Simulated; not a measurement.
Calculated with an electronic-structure code (gas phase, PBE0-D4/def2-TZVP geometries, no zero-point term in ΔE). CCSD(T)/CBS is the MP2 limit (def2-TZVPP, def2-QZVPP) plus CCSD(T) − MP2 in def2-TZVPP, frozen cores. DFT in def2-TZVPP. B3LYP here is the variant with VWN-RPA as its local correlation; programs differ in this. One conformer a species, not always the lowest.

Consider the isomerisation: `C=C=CCF` → `C=C1CC1F`.

```json
{"level": "LDA (SPW92)", "ΔE (kJ/mol)": "12.0"}
{"level": "PBE0", "ΔE (kJ/mol)": "21.2"}
{"level": "B3LYP", "ΔE (kJ/mol)": "43.1"}
{"level": "r2SCAN0", "ΔE (kJ/mol)": "23.7"}
{"level": "LC-ωPBE", "ΔE (kJ/mol)": "9.1"}
{"level": "RPA@PBE/def2-TZVPP", "ΔE (kJ/mol)": "35.5"}
{"level": "SCS-MP2/def2-QZVPP", "ΔE (kJ/mol)": "33.5"}
{"level": "MP2/CBS(def2)", "ΔE (kJ/mol)": "27.5"}
```

Q: What does CCSD(T)/CBS give? (Estimate.)

A: Computed: +35.2 kJ/mol. The listed levels differ from it by -23.2, -14.0, 7.9, -11.5, -26.1, 0.3, -1.7, -7.7 kJ/mol.

Q: What do rigid-rotor, harmonic-oscillator terms from PBE0-D4/def2-TZVP frequencies (298.15 K, 1 bar) make of the CCSD(T)/CBS value? (An estimate is asked.)

A: the program gave: ΔZPE = +1.1 kJ/mol, ΔH = +34.7 kJ/mol, ΔS = -15 J/(mol·K), ΔG = +39.1 kJ/mol.

Largest T1 diagnostic among the species: 0.012.

In def2-TZVPP, CCSD(T) changes the Hartree–Fock value by −11.3 kJ/mol (the triples alone add +0.4 kJ/mol) and MP2 changes it by −19.0 kJ/mol. From BLYP to BHLYP (50 % exact exchange), in def2-TZVPP and without D4, ΔE moves by −11.9 kJ/mol.

CCSD(T)/CBS has its own doubt, a few kJ/mol and more with outer-core shells, so smaller differences from it don't rank the levels.

Wall-clock times of runs on species here (10 atoms): PBE0-D4/def2-TZVPP single point (2 runs), 2 to 3.8 s each; MP2/def2-QZVPP single point (2 runs), 19 to 38 s each; PBE0-D4/def2-TZVP relaxation (2 runs), 32 to 51 s each; PBE0-D4/def2-TZVP vibrational analysis (2 runs), 1.7 to 4.7 min each. They ran on 2 to 4 threads of Intel Xeon Platinum 8259CL (where recorded). Some hosts were shared, so the times are rough. The program was a development build.
